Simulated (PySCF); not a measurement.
# From one method to the next for Al2 (triplet), part 3 of 3

PySCF 2.14.0; each run moves one setting of the base script, with the edits that it forces. Earlier steps stand in the parts before.

## Step 6: Mn15l (ROKS)

Run 4 changes functional: none (Hartree–Fock) → mn15l; SCF type: ROHF → ROKS; step after the SCF: casci → analyze.

File input.py:

```python
from pyscf import gto, dft

mol = gto.M(
    atom='Al 0 0 0; Al 0 0 2.39',
    basis='def2-svpd',
    charge=0,
    spin=2,
    verbose=4,
)
mf = dft.ROKS(mol, xc='mn15l')
mf.kernel()
mf.analyze()
print('orbital energies (hartree):', mf.mo_energy[..., max(0, mol.nelec[1]-3):mol.nelec[0]+3].round(4))
```

On the command line:

```bash
$ python input.py
```

Log:

```text
[... 37 set-up lines left out, the same as in an earlier log ...]
XC functionals = mn15l
    H. S. Yu, X. He, and D. G. Truhlar.,  J. Chem. Theory Comput. 12, 1280-1293 (2016)
    H. S. Yu, X. He, and D. G. Truhlar.,  J. Chem. Theory Comput. 12, 1280-1293 (2016)
[... 11 set-up lines left out, the same as in an earlier log ...]
init E= -484.491185137629
  HOMO = -0.128029671642953  LUMO = -0.113631723946071  gap/eV = 0.39179
cycle= 1 E= -484.442959003935  delta_E= 0.0482  |g|= 0.0956  |ddm|=  1.3

WARN: HOMO -0.131940928958776 >= LUMO -0.138813716438233

cycle= 2 E= -484.446615431433  delta_E= -0.00366  |g|= 0.0335  |ddm|= 0.549

WARN: HOMO -0.129817422324727 >= LUMO -0.132295951089949

cycle= 3 E= -484.447163372465  delta_E= -0.000548  |g|= 0.00688  |ddm|= 0.143

WARN: HOMO -0.128209070119689 >= LUMO -0.13132291466496

cycle= 4 E= -484.447200147276  delta_E= -3.68e-05  |g|= 0.000799  |ddm|= 0.0206

WARN: HOMO -0.128266280536462 >= LUMO -0.131483017876509

cycle= 5 E= -484.447200771277  delta_E= -6.24e-07  |g|= 7.76e-05  |ddm|= 0.00323

WARN: HOMO -0.128280518819279 >= LUMO -0.131515752717131

cycle= 6 E= -484.447200778571  delta_E= -7.29e-09  |g|= 1.31e-05  |ddm|= 0.000833

WARN: HOMO -0.128275147758265 >= LUMO -0.13150964432574

cycle= 7 E= -484.447200778718  delta_E= -1.47e-10  |g|= 5.23e-07  |ddm|= 5.64e-05

WARN: HOMO -0.128275124474609 >= LUMO -0.131509544585235

Extra cycle  E= -484.447200778718  delta_E= -2.27e-13  |g|= 9.43e-08  |ddm|= 5.17e-06
converged SCF energy = -484.447200778718
**** SCF Summaries ****
Total Energy =                        -484.447200778718241
Nuclear Repulsion Energy =              37.418806964635984
One-electron Energy =                 -747.380118389502968
Two-electron Energy =                  225.514110646148737
Two-electron Coulomb Energy =          262.488403608452472
DFT Exchange-Correlation Energy =      -36.974292962303736
HOMO-LUMO gap [eV] =                    -0.088013054181089
**** MO energy ****
                Roothaan           | alpha              | beta
MO #1   energy= -55.7938295481476  | -55.795240550524   | -55.7924185457718  occ= 2
MO #2   energy= -55.7936269033395  | -55.7950375368363  | -55.7922162698432  occ= 2
MO #3   energy= -4.17967980796833  | -4.18036177549318  | -4.17899784044347  occ= 2
MO #4   energy= -4.1794767517664   | -4.18015851774976  | -4.17879498578306  occ= 2
MO #5   energy= -2.67207190558562  | -2.67248393807486  | -2.67165987309639  occ= 2
MO #6   energy= -2.6702820277479   | -2.67071860306963  | -2.66984545242619  occ= 2
MO #7   energy= -2.66967013385073  | -2.67101608166934  | -2.66832418602572  occ= 2
MO #8   energy= -2.66967013385072  | -2.67101608166932  | -2.66832418602571  occ= 2
MO #9   energy= -2.66955212326395  | -2.67089214994519  | -2.66821209658272  occ= 2
MO #10  energy= -2.66955212326394  | -2.67089214994518  | -2.66821209658271  occ= 2
MO #11  energy= -0.351388821233643 | -0.369275992455605 | -0.33350165001168  occ= 2
MO #12  energy= -0.224323662300757 | -0.236352905303316 | -0.212294419298203 occ= 2
MO #13  energy= -0.131509544585235 | -0.141916245205933 | -0.121102843964533 occ= 0
MO #14  energy= -0.128275124474612 | -0.150624188748074 | -0.105926045918505 occ= 1
MO #15  energy= -0.128275124474609 | -0.150624188748073 | -0.105926045918505 occ= 1
MO #16  energy= -0.0445054938284758 | -0.0569260972014439 | -0.0320848904555078 occ= 0
MO #17  energy= -0.0445054938284746 | -0.0569260972014422 | -0.032084890455507 occ= 0
MO #18  energy= 0.00635948764966676 | 0.00376958316374327 | 0.00894939213558112 occ= 0
MO #19  energy= 0.0151368648024627 | 0.0143704605777354 | 0.0159032690271881 occ= 0
MO #20  energy= 0.0482915188263249 | 0.0392323379295418 | 0.0573506997231096 occ= 0
MO #21  energy= 0.0482949265796287 | 0.0392369928728799 | 0.0573528602863779 occ= 0
MO #22  energy= 0.057921559690827  | 0.055391462998289  | 0.0604516563833565 occ= 0
MO #23  energy= 0.0688120189889323 | 0.0689647056451516 | 0.0686593323327192 occ= 0
MO #24  energy= 0.0803315354855137 | 0.0768257308146044 | 0.0838373377458889 occ= 0
MO #25  energy= 0.0803315354855172 | 0.0768257308146046 | 0.0838373377458892 occ= 0
MO #26  energy= 0.111836947146054  | 0.111055593605494  | 0.112618300686612  occ= 0
MO #27  energy= 0.111838727611692  | 0.111058500889266  | 0.11261895433412   occ= 0
MO #28  energy= 0.116951805270272  | 0.11248084485311   | 0.121422765687442  occ= 0
MO #29  energy= 0.116951805270279  | 0.112480844853113  | 0.121422765687446  occ= 0
MO #30  energy= 0.175129856449743  | 0.164080375221517  | 0.186179337677992  occ= 0
MO #31  energy= 0.24701735762114   | 0.241894287401968  | 0.252140427840306  occ= 0
MO #32  energy= 0.286519649577413  | 0.286268928892297  | 0.28677037026252   occ= 0
MO #33  energy= 0.302706270877886  | 0.27138870896681   | 0.334023824974841  occ= 0
MO #34  energy= 0.302706270877887  | 0.271388708966813  | 0.334023824974842  occ= 0
MO #35  energy= 0.347483022315935  | 0.340616498778745  | 0.354349545853122  occ= 0
MO #36  energy= 0.420086587518378  | 0.402821320833923  | 0.437351850138438  occ= 0
MO #37  energy= 0.420086587518379  | 0.402821320833922  | 0.437351850138436  occ= 0
MO #38  energy= 0.47028506783426   | 0.455552706824454  | 0.485017428844076  occ= 0
MO #39  energy= 0.470285067834289  | 0.455552706824473  | 0.485017428844097  occ= 0
MO #40  energy= 0.486614859763329  | 0.443514572914078  | 0.529715146612578  occ= 0
MO #41  energy= 0.486682325925686  | 0.443616374569375  | 0.529748277281993  occ= 0
MO #42  energy= 0.53823766680472   | 0.49109545319347   | 0.585379880415966  occ= 0
MO #43  energy= 0.538306171265643  | 0.491193346851413  | 0.585418995679873  occ= 0
MO #44  energy= 0.561394512237727  | 0.542332757651591  | 0.580456266823858  occ= 0
MO #45  energy= 0.573125681660548  | 0.575524976873286  | 0.570726386447845  occ= 0
MO #46  energy= 0.638140744754983  | 0.604508580582192  | 0.671772908927772  occ= 0
MO #47  energy= 0.638140744754988  | 0.60450858058219   | 0.671772908927771  occ= 0
MO #48  energy= 0.964887938648794  | 0.939666066289298  | 0.990109811008308  occ= 0
 ** Mulliken pop on meta-lowdin orthogonal AOs  **
 ** Mulliken pop  **
pop of  0 Al 1s           1.99999
pop of  0 Al 2s           1.99982
pop of  0 Al 3s           1.51071
pop of  0 Al 4s           0.00191
pop of  0 Al 5s           0.00004
pop of  0 Al 2px          1.99988
pop of  0 Al 2py          1.99988
pop of  0 Al 2pz          1.99984
pop of  0 Al 3px          0.49508
pop of  0 Al 3py          0.49508
pop of  0 Al 3pz          0.47665
pop of  0 Al 4px          0.00014
pop of  0 Al 4py          0.00014
pop of  0 Al 4pz          0.00417
pop of  0 Al 3dxy         0.00000
pop of  0 Al 3dyz         0.00482
pop of  0 Al 3dz^2        0.00648
pop of  0 Al 3dxz         0.00482
pop of  0 Al 3dx2-y2      0.00000
pop of  0 Al 4dxy         0.00000
pop of  0 Al 4dyz         0.00008
pop of  0 Al 4dz^2        0.00038
pop of  0 Al 4dxz         0.00008
pop of  0 Al 4dx2-y2      0.00000
pop of  1 Al 1s           1.99999
pop of  1 Al 2s           1.99982
pop of  1 Al 3s           1.51071
pop of  1 Al 4s           0.00191
pop of  1 Al 5s           0.00004
pop of  1 Al 2px          1.99988
pop of  1 Al 2py          1.99988
pop of  1 Al 2pz          1.99984
pop of  1 Al 3px          0.49508
pop of  1 Al 3py          0.49508
pop of  1 Al 3pz          0.47665
pop of  1 Al 4px          0.00014
pop of  1 Al 4py          0.00014
pop of  1 Al 4pz          0.00417
pop of  1 Al 3dxy         0.00000
pop of  1 Al 3dyz         0.00482
pop of  1 Al 3dz^2        0.00648
pop of  1 Al 3dxz         0.00482
pop of  1 Al 3dx2-y2      0.00000
pop of  1 Al 4dxy         0.00000
pop of  1 Al 4dyz         0.00008
pop of  1 Al 4dz^2        0.00038
pop of  1 Al 4dxz         0.00008
pop of  1 Al 4dx2-y2      0.00000
 ** Mulliken atomic charges  **
charge of    0Al =     -0.00000
charge of    1Al =      0.00000
Dipole moment(X, Y, Z, Debye): -0.00000,  0.00000,  0.00000
orbital energies (hartree): [-2.6696 -0.3514 -0.2243 -0.1315 -0.1283 -0.1283 -0.0445 -0.0445]
```

Run time: 5.5 s. Hardware: 1 thread, shared host.

Result: E(SCF) = -484.447201 Eh, 7 cycles, μ = 0.00 D.

## Step 7: All runs together

The summary covers parts 1 to 3.

| run | E(SCF) (hartree) | from base (eV) | cycles | gap, α spin (eV) | after the SCF |
| --- | --- | --- | --- | --- | --- |
| base | -483.589653 | 0 | 7 | n/a | CASCI correlation -0.970 eV |
| pbesol (ROKS) | -483.375477 | not comparable | 7 | n/a | n/a |
| CCSD(T) | -483.589653 | 0.0000 | 7 | n/a | CCSD(T) correlation -3.524 eV, core frozen |
| stability test (UHF) | -483.593861 | -0.1145 | 10 | 6.14 | unstable: internal, UHF/UKS -> GHF/GKS |
| mn15l (ROKS) | -484.447201 | not comparable | 7 | n/a | n/a |

Wall time on 1 thread, shared host, start-up included: base 1.7 s; pbesol (ROKS) 3.6 s; CCSD(T) 3.6 s; stability test (UHF) 2.5 s; mn15l (ROKS) 5.5 s.

What this shows: Total energies of different functionals can't be compared with each other; differences within one functional can. The dearest run is “mn15l (ROKS)”, at 5.5 s against 1.7 s.
